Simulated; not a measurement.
Input (PBE/def2-TZVP):

Input:
```yaml
crystal:
  periodic: [false, false, false]
  atoms:
    - {symbol: C, position_ang: [-0.00000000, -0.00000000, -0.73641303]}
    - {symbol: N, position_ang: [0.00000000, 0.00000000, 0.42763309]}
    - {symbol: H, position_ang: [0.00000000, 0.00000000, 1.42504654]}
basis:
  gaussian:
    orbitals: def2-TZVP
hamiltonian:
  xc: {name: PBE}
relax: {f_tol: 0.003, max_steps: 100}
```

End of the output:

```
the calculation of the forces begins
reference -2539.44346888 eV, -93.3228261846 hartree; 7, 7 occupied and 61, 61 virtual orbitals, 379 factors
relax step   3: F+E_penalty+E_count = -2539.44344538 eV  Δ(F+E_penalty+E_count) = -1.557e-4 eV  max|allowed force component| = 2.829e-3 eV/Å  Δτ_max = 0.0018 Å  (31 SCF iters, accepted)
integrals: 0.01 GiB planned
379 factors; their error is unknown
mean field: 0.11 GiB planned
mean field evaluation 32: about -2539.4501 eV, gradient 5.7e-5 eV
mean field -2539.44344538 eV, -93.3228253212 hartree, gradient 6.5e-6 eV, S^2 0.000000; 1 other end points of the search recorded, 0 dependent functions left out
the calculation of the forces begins
reference -2539.44346888 eV, -93.3228261846 hartree; 7, 7 occupied and 61, 61 virtual orbitals, 379 factors
Total energy: -2539.44346888 eV, -93.3228261846 hartree
Atom 0 at     0.000000    -0.000000    -0.746987 Å, force     0.000000    -0.000000    -0.002829 eV/Å
Atom 1 at    -0.000000     0.000000     0.428568 Å, force    -0.000000     0.000000     0.002499 eV/Å
Atom 2 at     0.000000    -0.000000     1.434686 Å, force     0.000000     0.000000     0.000331 eV/Å
Dipole moment:    -0.000000    -0.000000     0.651273 e Å
```
